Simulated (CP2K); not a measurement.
# C6H8 (SMILES C#CC/C=C\C), run twice

Aim: energy and gradient of C6H8 at PM3.

Program for the calculation: CP2K 2026.2.

7 further runs of the same task are left out: 4 that didn't finish, 3 set aside as unsound or not needed.

### Step 1. The molecule

The species is C6H8 (14 atoms), meant as a singlet with charge 0. As SMILES, `C#CC/C=C\C`. The coordinates come from a GFN2-xTB relaxation. This is one conformer, not always the lowest.

Bond lengths: C1–C2 1.197 Å, C2–C3 1.452 Å, C3–C4 1.506 Å, C4–C5 1.324 Å, C5–C6 1.496 Å, C1–H7 1.049 Å, C3–H8 1.095 Å, C3–H9 1.093 Å, C4–H10 1.081 Å, C5–H11 1.081 Å, C6–H12 1.091 Å, C6–H13 1.090 Å, C6–H14 1.086 Å. Some angles: C1–C2–C3 178.3°, C2–C3–C4 110.5°, C3–C4–C5 123.7°, C4–C5–C6 124.2°, C2–C1–H7 178.9°, C2–C3–H8 108.4°, C2–C3–H9 108.8°, C4–C3–H8 110.2°, C4–C3–H9 110.3°, C3–C4–H10 116.2°.

### Step 2. Try one

File run.inp:

```
&GLOBAL
  PROJECT run
  RUN_TYPE ENERGY_FORCE
  PRINT_LEVEL MEDIUM
&END GLOBAL
&FORCE_EVAL
  METHOD Quickstep
  &DFT
    &QS
      METHOD PM3
      EPS_DEFAULT 1.0E-10
      &SE
        &COULOMB
          CUTOFF [angstrom] 50
          RC_RANGE [angstrom] 0
        &END COULOMB
        &EXCHANGE
          CUTOFF [angstrom] 50
          RC_RANGE [angstrom] 0
        &END EXCHANGE
      &END SE
    &END QS
    ! cluster boundary conditions
    &POISSON
      PERIODIC NONE
      POISSON_SOLVER ANALYTIC
    &END POISSON
    ! self-consistent field
    &SCF
      SCF_GUESS ATOMIC
      EPS_SCF 1.0E-06
      MAX_SCF 80
      ADDED_MOS 2
      &DIAGONALIZATION
        ALGORITHM STANDARD
      &END DIAGONALIZATION
      &MIXING
        METHOD DIRECT_P_MIXING
        ALPHA 0.4
      &END MIXING
    &END SCF
    ! extra output
    &PRINT
      &MOMENTS
        PERIODIC F
        REFERENCE COM
        MAX_MOMENT 1
      &END MOMENTS
      &MO ON
        ENERGIES T
        OCCUPATION_NUMBERS T
        NDIGITS 6
        &EACH
          QS_SCF 0
        &END EACH
        ADD_LAST NUMERIC
      &END MO
      &HIRSHFELD OFF
      &END HIRSHFELD
    &END PRINT
  &END DFT
  ! structure
  &SUBSYS
    &CELL
      ABC [Ang] 21.3 19.8 20
      PERIODIC NONE
    &END CELL
    &COORD
      C     12.303000    10.834355    10.404720
      C     11.171360    10.714775    10.774880
      C      9.784980    10.568865    11.182200
      C      8.863190    10.832575    10.020530
      C      8.674160     9.980645     9.024290
      C      9.340430     8.644695     8.921200
      H     13.300310    10.944185    10.099170
      H      9.640400     9.549945    11.556190
      H      9.581150    11.270265    11.995560
      H      8.359990    11.789185    10.018790
      H      7.999690    10.247065     8.222110
      H      9.067110     8.010815     9.765770
      H     10.424110     8.760815     8.935940
      H      9.054120     8.136785     8.004440
    &END COORD
  &END SUBSYS
  ! extra output
  &PRINT
    &FORCES ON
    &END FORCES
  &END PRINT
&END FORCE_EVAL
```

Command:

```bash
$ OMP_NUM_THREADS=1 cp2k.psmp -i run.inp -o run.out
```

The log of the run:

```text
*******************************************************************************
 *   ___                                                                       *
 *  /   \                                                                      *
 * [ABORT]                                                                     *
 *  \___/                            Unknown unit: Ang                         *
 *    |                                                                        *
 *  O/|                                                                        *
 * /| |                                                                        *
 * / \                                                   common/cp_units.F:384 *
 *******************************************************************************

 ===== Routine Calling Stack =====

            6 val_create_parsing
            5 section_vals_parse
            4 section_vals_parse
            3 section_vals_parse
            2 section_vals_parse
            1 read_input
```

Wall time 1.4 s (1 thread of Intel Xeon Platinum 8259CL at 2.50GHz (Skylake/Cascade Lake), shared host); peak memory 0.16 GiB.

### Step 3. Diagnosis

The program refused the input.

The log says `\___/                            Unknown unit: Ang`. Cause: the input holds a word that the program doesn't know.

### Step 4. The mended input

File qs.inp:

```
&FORCE_EVAL
   METHOD Quickstep
   &DFT
      &QS
         METHOD PM3
         EPS_DEFAULT 1.0E-10
         &SE
            &COULOMB
               CUTOFF [angstrom] 50
               RC_RANGE [angstrom] 0
            &END COULOMB
            &EXCHANGE
               CUTOFF [angstrom] 50
               RC_RANGE [angstrom] 0
            &END EXCHANGE
         &END SE
      &END QS
      &POISSON
         PERIODIC NONE
         POISSON_SOLVER ANALYTIC
      &END POISSON
      ! self-consistent field
      &SCF
         SCF_GUESS ATOMIC
         EPS_SCF 1.0E-06
         MAX_SCF 80
         ADDED_MOS 2
         &DIAGONALIZATION
            ALGORITHM STANDARD
         &END DIAGONALIZATION
         &MIXING
            METHOD DIRECT_P_MIXING
            ALPHA 0.4
         &END MIXING
      &END SCF
      &PRINT
         &MOMENTS
            PERIODIC F
            REFERENCE COM
            MAX_MOMENT 1
         &END MOMENTS
         &MO ON
            ENERGIES T
            OCCUPATION_NUMBERS T
            NDIGITS 6
            &EACH
               QS_SCF 0
            &END EACH
            ADD_LAST NUMERIC
         &END MO
         &HIRSHFELD OFF
         &END HIRSHFELD
      &END PRINT
   &END DFT
   &SUBSYS
      ! vacuum box
      &CELL
         ABC 21.3 19.8 20
         PERIODIC NONE
      &END CELL
      &COORD
         C     12.303000    10.834355    10.404720
         C     11.171360    10.714775    10.774880
         C      9.784980    10.568865    11.182200
         C      8.863190    10.832575    10.020530
         C      8.674160     9.980645     9.024290
         C      9.340430     8.644695     8.921200
         H     13.300310    10.944185    10.099170
         H      9.640400     9.549945    11.556190
         H      9.581150    11.270265    11.995560
         H      8.359990    11.789185    10.018790
         H      7.999690    10.247065     8.222110
         H      9.067110     8.010815     9.765770
         H     10.424110     8.760815     8.935940
         H      9.054120     8.136785     8.004440
      &END COORD
   &END SUBSYS
   &PRINT
      &FORCES ON
      &END FORCES
   &END PRINT
&END FORCE_EVAL

&GLOBAL
   PROJECT qs
   RUN_TYPE ENERGY_FORCE
   PRINT_LEVEL MEDIUM
&END GLOBAL
```

Command:

```bash
$ OMP_NUM_THREADS=1 cp2k.psmp -i qs.inp -o qs.out
```

The log of the run:

```text
CP2K| version string:                                       CP2K version 2026.2
[...]
 GLOBAL| Method name                                                        CP2K
[...]
 GLOBAL| Run type                                                   ENERGY_FORCE
[...]
                             - Atoms:                                         14
[...]
                             - Spherical basis functions:                     32
[...]
 Number of electrons:                                                         32
[...]
     1 P_Mix/Diag. 0.40E+00    0.0     0.95008278       -20.6830823916 -2.07E+01
[...]
    15 DIIS/Diag.  0.14E-06    0.0     0.00000034       -30.5818855120 -1.38E-11
  *** SCF run converged in    15 steps ***
  Core-core repulsion energy [eV]:                           2512.91108242384371
  Core Hamiltonian energy [eV]:                             -1240.57424705331550
  Two-electron integral energy [eV]:                        -4209.02452218907183
  Electronic energy [eV]:                                   -3345.08650814785142
  Total energy [eV]:                                         -832.17542572400760
  Atomic reference energy [eV]:                               834.50386815860895
  Heat of formation [kcal/mol]:                                53.69516239120733
[...]
 SE_DIPOLE| Moment [Debye]          0.20746638       0.25902960       0.00875243
 SE_DIPOLE| Derivative [a.u.]       0.00000000       0.00000000       0.00000000
 ENERGY| Total FORCE_EVAL ( QS ) energy [hartree]            -30.581885511989896
 FORCES| Atomic forces [hartree/bohr]
 FORCES|   Atom     x               y               z               |f|
 FORCES|      1 -2.09558753E-02 -1.92618434E-03  9.17460884E-03   2.29571850E-02
 FORCES|      2  2.36165622E-03  7.41273171E-04 -3.05881166E-03   3.93487418E-03
 FORCES|      3  6.88097015E-03  5.46136441E-03 -1.90439405E-02   2.09725039E-02
 FORCES|      4  1.28824417E-02 -1.00719073E-03  1.57861972E-02   2.04003863E-02
 FORCES|      5  6.65166895E-03 -1.98079492E-02 -4.17829535E-03   2.13086297E-02
 FORCES|      6 -8.40157486E-03  1.64356399E-02  2.12751001E-03   1.85807163E-02
 FORCES|      7  1.07048239E-02  1.04249143E-03 -3.80223827E-03   1.14077631E-02
 FORCES|      8 -1.60319328E-03 -7.18191961E-03  4.70368413E-03   8.73354695E-03
 FORCES|      9 -1.74291395E-03  4.04636759E-03  7.05826833E-03   8.32045621E-03
 FORCES|     10 -4.49560022E-03  8.46502282E-03  8.96444109E-04   9.62655934E-03
 FORCES|     11 -5.86430244E-03  1.37520108E-03 -7.52286707E-03   9.63715467E-03
 FORCES|     12 -1.79000038E-03 -3.83922589E-03  3.87201261E-03   5.73901024E-03
 FORCES|     13  6.20383062E-03 -3.87930178E-05 -7.72455690E-04   6.25185628E-03
[...]
```

It took 1.7 s on 1 thread of Intel Xeon Platinum 8259CL at 2.50GHz (Skylake/Cascade Lake), shared host; peak memory 0.19 GiB.

### Step 5. What came out

Level: PM3.

| quantity | value |
| --- | --- |
| total energy | -30.58189 Eh |
| dipole moment | 0.33 D |
| HOMO energy | -10.04 eV |
| LUMO energy | 0.99 eV |
| HOMO–LUMO gap | 11.03 eV |
| heat of formation at this unrelaxed shape | 53.7 kcal/mol |
| largest force on an atom | 1.181 eV/Å |

What this shows: The largest force is 1.18 eV/Å: the shape isn't a stationary point for this species at this level.
